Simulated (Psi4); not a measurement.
**MgH2S (SMILES [MgH][SH]) at DLPNO-MP2/cc-pVDZ (density fitting, density fitting for correlation, pno convergence very_tight, sweep point 4)**

What is the energy change on altering one bond length of MgH2S at DLPNO-MP2/cc-pVDZ (density fitting, density fitting for correlation, pno convergence very_tight, sweep point 4)? 

The calculation is run with Psi4 1.11.

### Step 1. The structure to begin with

The species is MgH2S (4 atoms), meant as a singlet with charge 0. As SMILES, `[MgH][SH]`. The shape is that of a PBE0-D4/def2-TZVP optimisation.

Bond lengths: Mg1–S2 2.296 Å, Mg1–H3 1.694 Å, S2–H4 1.345 Å. Angles: Mg1–S2–H4 92.9°, S2–Mg1–H3 179.4°.

### Step 2. The energy at DLPNO-MP2/cc-pVDZ (density fitting, density fitting for correlation, pno convergence very_tight, sweep point 4)

File input.inp:

```
memory 1.6 GB

molecule {
  0 1
  Mg    -0.06803014    -1.46831720     0.51362756
  S     -1.06977396     1.89029304    -2.04336086
  H      0.64760914    -3.96445644     2.38445642
  H      0.59507476     3.42871908    -0.89327354
  units bohr
  symmetry c1
}

set {
  basis           cc-pVDZ
  reference       rhf
  puream          true
  scf_type        df
  num_frozen_docc 6
  pno_convergence very_tight
}

energy("dlpno-mp2")
```

Command:

```
$ psi4 -n 1 input.inp input.out
```

input.out:

```text
[...]
  Running in c1 symmetry.
[...]
  Nuclear repulsion =   58.881205319816672
[...]
  Multiplicity = 1
[...]
  Nalpha       = 15
  Nbeta        = 15
[...]
    Number of basis functions: 46
[...]
   @DF-RHF iter   1:  -598.28960683247760   -5.83009e-01   5.12148e-03 DIIS/ADIIS
[...]
    Orbital Energies [Eh]
    ---------------------
    Doubly Occupied:
       1A    -91.917304     2A    -49.053171     3A     -8.920967
       4A     -6.603039     5A     -6.601293     6A     -6.599937
       7A     -3.794813     8A     -2.314636     9A     -2.314157
      10A     -2.311879    11A     -0.917646    12A     -0.514279
      13A     -0.425625    14A     -0.380613    15A     -0.355580
[...]
  @DF-RHF Final Energy:  -598.33407205009257
   => Energetics <=
    Nuclear Repulsion Energy =             58.8812053198166723
    One-Electron Energy =                -948.3806726578987991
    Two-Electron Energy =                 291.1653952879894973
    Total Energy =                       -598.3340720500925727
[...]
 Multipole Moments:
 ------------------------------------------------------------------------------------
     Multipole            Electronic (a.u.)      Nuclear  (a.u.)        Total (a.u.)
 ------------------------------------------------------------------------------------
 L = 1.  Multiply by 2.5417464519 to convert [e a0] to [Debye]
 Dipole X            :         -0.8869225            1.2056809            0.3187584
 Dipole Y            :          0.5053308           -0.6818549           -0.1765241
 Dipole Z            :         -1.1914117            1.6156548            0.4242431
 Magnitude           :                                                    0.5592404
[...]
  @LMP2 iter   5:  -0.175462514110 -9.740e-09  3.164e-07
[...]
```

Wall time 2.9 s (1 thread of Intel Xeon Platinum 8259CL at 2.50GHz (Skylake/Cascade Lake), shared host); peak memory 0.25 GiB.

### Step 3. The distorted shape, same level

File calc.in:

```
memory 1600 MB

molecule geom {
  0 1
  Mg    -0.40096398    -1.77597028     0.28363466
  S     -1.40270780     1.58263996    -2.27335376
  H      0.31467530    -4.27210952     2.15446353
  H      0.59507476     3.42871908    -0.89327354
  units bohr
  symmetry c1
}

set puream true
set scf_type df
set num_frozen_docc 6
set pno_convergence very_tight

E = energy('dlpno-mp2/cc-pVDZ')
```

Command:

```
$ psi4 calc.in calc.out -n 1
```

calc.out:

```text
[...]
  Running in c1 symmetry.
[...]
  Nuclear repulsion =   57.704391323538609
[...]
  Multiplicity = 1
[...]
  Nalpha       = 15
  Nbeta        = 15
[...]
    Number of basis functions: 46
[...]
   @DF-RHF iter   1:  -598.25274704097717   -6.99946e-01   5.51303e-03 DIIS/ADIIS
[...]
    Orbital Energies [Eh]
    ---------------------
    Doubly Occupied:
       1A    -91.935937     2A    -49.053883     3A     -8.934975
       4A     -6.616455     5A     -6.615094     6A     -6.613742
       7A     -3.795402     8A     -2.315226     9A     -2.314773
      10A     -2.312508    11A     -0.888349    12A     -0.475711
      13A     -0.426413    14A     -0.381897    15A     -0.357498
[...]
  @DF-RHF Final Energy:  -598.30933263267502
   => Energetics <=
    Nuclear Repulsion Energy =             57.7043913235386086
    One-Electron Energy =                -945.9517210717393709
    Two-Electron Energy =                 289.9379971155257749
    Total Energy =                       -598.3093326326750230
[...]
 Multipole Moments:
 ------------------------------------------------------------------------------------
     Multipole            Electronic (a.u.)      Nuclear  (a.u.)        Total (a.u.)
 ------------------------------------------------------------------------------------
 L = 1.  Multiply by 2.5417464519 to convert [e a0] to [Debye]
 Dipole X            :         -1.0929322            1.3649785            0.2720463
 Dipole Y            :          0.3060310           -0.5346533           -0.2286223
 Dipole Z            :         -1.3298386            1.7256986            0.3958600
 Magnitude           :                                                    0.5319610
[...]
  @LMP2 iter   5:  -0.177603309990 -1.135e-08  3.565e-07
[...]
```

Wall time 2.9 s (1 thread of Intel Xeon Platinum 8259CL at 2.50GHz (Skylake/Cascade Lake), shared host); peak memory 0.25 GiB.

### Step 4. What came out

At DLPNO-MP2/cc-pVDZ (density fitting, density fitting for correlation, pno convergence very_tight, sweep point 4), 6 core orbitals frozen:

| quantity | value |
| --- | --- |
| first shape: total energy | -598.50953 Eh |
| first shape: HOMO energy (Hartree–Fock orbitals) | -9.68 eV |
| first shape: LUMO energy (Hartree–Fock orbitals) | 1.29 eV |
| first shape: HOMO–LUMO gap (Hartree–Fock orbitals) | 10.96 eV |
| first shape: correlation energy (6 core orbitals frozen) | -175.5 mEh |
| distorted shape: total energy | -598.48694 Eh |
| distorted shape: HOMO energy (Hartree–Fock orbitals) | -9.73 eV |
| distorted shape: LUMO energy (Hartree–Fock orbitals) | 1.32 eV |
| distorted shape: HOMO–LUMO gap (Hartree–Fock orbitals) | 11.04 eV |
| distorted shape: correlation energy (6 core orbitals frozen) | -177.6 mEh |
| energy change with the S2–H4 bond stretched from 1.345 to 1.614 Å | 0.615 eV |

With the S2–H4 bond stretched from 1.345 to 1.614 Å the energy rises by 0.61 eV (14.2 kcal/mol). The first shape isn't relaxed at this level, so the change isn't measured from a minimum.
